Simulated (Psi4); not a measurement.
# A workflow on SiO2 (silicon dioxide molecule), part 3 of 3

Psi4 1.11.

**6. Summary of results**

The summary covers parts 1 to 3.

```
                                                               quantity          value
                       run 1, wB97X-D/def2-SVP: total energy at the end  -439.65456 Eh
                                 run 1, wB97X-D/def2-SVP: dipole moment         0.00 D
                                   run 1, wB97X-D/def2-SVP: HOMO energy      -11.50 eV
                                   run 1, wB97X-D/def2-SVP: LUMO energy       -1.26 eV
                                 run 1, wB97X-D/def2-SVP: HOMO–LUMO gap       10.24 eV
                             run 1, wB97X-D/def2-SVP: dispersion energy   -0.39 kJ/mol
                                    doublet cation, run 2: total energy  -439.19661 Eh
              doublet cation, run 2: HOMO energy (highest over α and β)      -19.54 eV
               doublet cation, run 2: LUMO energy (lowest over α and β)      -13.42 eV
                               doublet cation, run 2: dispersion energy   -0.39 kJ/mol
                                            doublet cation, run 2: ⟨S²⟩          0.803
                         doublet cation, run 3: total energy at the end  -439.19909 Eh
              doublet cation, run 3: HOMO energy (highest over α and β)      -19.29 eV
               doublet cation, run 3: LUMO energy (lowest over α and β)      -13.24 eV
                               doublet cation, run 3: dispersion energy   -0.40 kJ/mol
                                            doublet cation, run 3: ⟨S²⟩          0.812
                                  run 4, wB97X-D/def2-SVP: total energy  -439.65195 Eh
                                   run 4, wB97X-D/def2-SVP: HOMO energy      -11.40 eV
                                   run 4, wB97X-D/def2-SVP: LUMO energy       -1.45 eV
                                 run 4, wB97X-D/def2-SVP: HOMO–LUMO gap        9.94 eV
                             run 4, wB97X-D/def2-SVP: dispersion energy   -0.40 kJ/mol
adiabatic ionisation energy (to the doublet cation, no zero-point term)      12.394 eV
```

**Reading.** The adiabatic ionisation energy (to the doublet cation, no zero-point term) is 12.39 eV (1196 kJ/mol). The optimisation (run 1, wB97X-D/def2-SVP) took 5 steps and changed the energy by -0.087 eV. The optimisation (doublet cation, run 3) took 4 steps and changed the energy by -0.067 eV.

Timing: 4 timed runs behind this (inputs of 3 atoms) took 1.9 to 9 s of wall time each, on one thread of Intel Xeon 6975P-C (Granite Rapids). The hosts were shared, so the times are rough.
